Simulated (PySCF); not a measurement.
Isomers of C4H12Si. Computed with PBE0-D3(BJ)/def2-SVP geometry optimisation, gas phase in PySCF 2.14.0. Energies are electronic, without zero-point or thermal terms, for one conformer each. No frequencies were run at this level. Point groups hold within 0.08 Å.

Question: Order them by energy at this level, lowest first, and give relative energies in kcal/mol.
A. `[Si](C)(C)(C)C`
B. `[CH3:1][CH2:2][CH2:3][SiH2:4][CH3:5]` with C1–C2–C3–Si4 179°, C2–C3–Si4–C5 -61°
C. SiHMe2Et (`C(C)[SiH](C)C`)
D. Si(tBu)H3, `[H][Si]([H])([H])C(C)(C)C`

Answer: A (0.0), C (11.4), B (19.9), D (28.8).

| SMILES | E (Eh) | E rel (kcal/mol) | dipole (D) | point group | A, B, C (MHz) |
| --- | --- | --- | --- | --- | --- |
| C[Si](C)(C)C | -448.66900 | 0.0 | 0.00 | Td | 3082, 3079, 3077 |
| [H][Si](C)(C)CC | -448.65081 | 11.4 | 0.62 | C1 | 5094, 2494, 1879 |
| CCC[SiH2]C | -448.63734 | 19.9 | 0.81 | C1 | 7955, 1692, 1522 |
| [H][Si]([H])([H])C(C)(C)C | -448.62312 | 28.8 | 0.82 | near C3v | 4321, 2819, 2819 |

Run times: 4 timed runs behind this (PBE0-D3(BJ)/def2-SVP geometry optimisation; inputs of 17 atoms) took 30 to 37 s of wall time each, on one thread of various Arm Neoverse and Intel Xeon processors. The hosts were shared, so the times are rough.
